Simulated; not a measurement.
Reaction: CH5N (SMILES CN) → CH4N (SMILES C[NH], doublet) + H (doublet) (the H-N bond breaks)
Each species at its own B3LYP-D3(BJ)/def2-TZVP minimum.

Property: bond dissociation energy (enthalpy at 298 K, B3LYP-D3(BJ) rigid-rotor harmonic-oscillator terms), in kcal/mol. UHF or UKS for unpaired electrons; spin-orbit terms are left out. CBS(X,Y): correlation extrapolated as X^-3, Hartree-Fock from the larger set (Q,5: extrapolated as (X+1)exp(-9√X)). A bracket is a step between two methods taken in the basis named. Functionals run without relativity, which enters their misses. Double hybrids freeze cores in their MP2 part. '+ core + X2C': CCSD(T) terms for core correlation (cc-pwCVTZ) and scalar relativity (cc-pVTZ-DK). Where a partner has so few electrons that a lower coupled-cluster level is exact, that level stands in.

CCSD(T)/CBS(cc-pVQZ,cc-pV5Z) + [CCSDT(Q) - CCSD(T)]/cc-pVDZ + core + X2C gives 99.8 kcal/mol.

Problem. What does PBE/def2-TZVPD give here, and how do the other levels compare?

Solution. PBE gives 95.0 kcal/mol, 4.8 kcal/mol below it. Differences of the others: r2SCAN/def2-TZVPD -6.7; B3LYP/def2-TZVPD -4.1; wB97M-V/def2-TZVPD -1.5; B2PLYP/def2-TZVPD -3.5; CCSD(T)/CBS(cc-pVQZ,cc-pV5Z) + core + X2C 0.0 kcal/mol. Nearer than PBE: B3LYP/def2-TZVPD, wB97M-V/def2-TZVPD, B2PLYP/def2-TZVPD, CCSD(T)/CBS(cc-pVQZ,cc-pV5Z) + core + X2C.
